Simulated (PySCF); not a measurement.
A species of formula C5H9N has this rotational fingerprint, computed with CAM-B3LYP/def2-SVPD in PySCF (dipole) on a GFN2-xTB geometry, gas phase:

| Property | Result |
| --- | --- |
| Rotational constants | A = 8185, B = 2206, C = 1861 MHz |
| Dipole components | \|μa\| = 0.69 D, \|μb\| = 0.10 D, \|μc\| = 0.67 D |
| Inertial defect | -19.31 u·Å² |
| κ | -0.89 |

Task: Which structure is it? (One computed conformer of each.)
A. `[CH:1]#[C:2][CH2:3][N:4]([CH3:5])[CH3:6]` with C2–C3–N4–C5 -64° (3-dimethylamino-1-propyne)
B. `[CH:1]1=[N:2][CH2:3][CH2:4][CH2:5][CH2:6]1` with C1–N2–C3–C4 16°, N2–C3–C4–C5 -46°, C3–C4–C5–C6 60°, C4–C5–C6–C1 -45°
C. `[CH3:1][CH:2]([CH3:3])[C@H:4]1[CH:5]=[N:6]1` with C1–C2–C4–C5 -144°
D. `[CH:1]#[C:2][C@H:3]([CH3:4])[NH:5][CH3:6]` with C2–C3–N5–C6 -64°
E. `[CH3:1][N:2]([CH3:3])[C:4]1=[CH:5][CH2:6]1` with C1–N2–C4–C5 20°

Result: A. It is C#CCN(C)C, an asymmetric top, point group C1. The candidates at the same level (rigid rotor, commonest isotopes):

```csv
SMILES,A (MHz),B (MHz),C (MHz),μa (D),μb (D),μc (D),Δ (u·Å²),point group,rotor
C1=NCCCC1,4952,4769,2693,2.06,0.76,0.09,-20.34,C1,asymmetric top
CN(C)C1=CC1,6643,2845,2083,1.97,0.03,0.25,-11.07,–,asymmetric top
CC(C)[C@H]1C=N1,6493,2696,2085,0.68,2.15,0.13,-22.97,C1,asymmetric top
C#C[C@H](C)NC,4208,3234,1986,0.19,0.38,0.24,-21.91,C1,asymmetric top
C#CCN(C)C,8185,2206,1861,0.69,0.10,0.67,-19.31,C1,asymmetric top
```

`CC(C)[C@H]1C=N1` has B 22 % too high; `CN(C)C1=CC1` has B 29 % too high; `C1=NCCCC1` has B 116 % too high; `C#C[C@H](C)NC` has A 49 % too low. No structure here is proved a minimum.

Time and hardware: 5 timed runs behind this (TDDFT CAM-B3LYP/def2-SVPD; inputs of 15 atoms) took 26 to 41 s of wall time each (median 32 s), on one thread (processor not recorded).
